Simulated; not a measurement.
The same path of H₆OSi₂ (9 atoms, charge 0, multiplicity 1) was run twice with different band settings. Lost on the way: Si1–H2. Made: H2–O3.

These are results of RKS r2SCANh-D4/cc-pVDZ, not measurements.

Relaxed end points:

```xyz
9
Properties=species:S:1:pos:R:3
Si 0.193 -0.067 0.350
H 0.360 -0.349 1.816
O 1.683 0.194 -0.409
H 2.258 -0.580 -0.443
H -0.547 1.218 0.188
Si -0.983 -1.849 -0.638
H -2.284 -2.084 0.066
H -1.259 -1.573 -2.083
H -0.173 -3.109 -0.552
```

```xyz
9
Properties=species:S:1:pos:R:3
Si -0.565 0.560 0.290
H 1.341 -0.593 1.612
O 1.339 -0.221 0.718
H 1.504 -0.975 0.123
H 0.010 1.002 -1.060
Si -1.065 -1.587 -0.673
H -1.695 -2.586 0.258
H -1.889 -1.576 -1.926
H 0.268 -2.225 -1.045
```

Common settings: movable images 5; climbing image yes; optimiser quadratic models (default); start path through a guess of the saddle point; force threshold 0.05 eV/Å; iteration limit 60; end points relaxed.

| run | spring |
| --- | --- |
| 1 | 5.0 eV/Å² |
| 2 | 2.0 to 10.0 eV/Å², energy-weighted |

(1) What does each run give, and how far can it be trusted?

## Answers

(1) Run 1: converged after 25 iterations, highest image 3.039 eV above the first end. Neighbouring images differ by up to 1.4 eV, so the band resolves the path poorly. A vibrational analysis at the climbing image gives one clearly imaginary mode, 1401i cm⁻¹: a first-order saddle point.
Run 2: converged after 24 iterations, highest image 3.040 eV above the first end. Neighbouring images differ by up to 2.0 eV, so the band resolves the path poorly. Another band between the same ends (5 images) ends at a top of the same energy, where a vibrational analysis finds 1 clearly imaginary mode.
The orbitals stay closed-shell, which can raise the energy where a bond breaks towards radicals; this wasn't checked here.

Wall time of the runs: r2SCANh-D4/cc-pVDZ relaxation (2 runs, 9 atoms), 19 to 21 s each; r2SCANh-D4/cc-pVDZ vibrational analysis, 50 s; r2SCANh-D4/cc-pVDZ path search (2 runs, 9 atoms), 2.4 to 2.8 min each. They ran on 2 threads of Intel Xeon 6975P-C (Granite Rapids). Launch command: `dft run input.yaml --threads 2 --pin off --max-ram 3072MiB --backend cpu --events-out ev --progress --plain --runs-dir out`. This isn't a like-for-like benchmark. The hosts were shared with other jobs. The program was a development build.
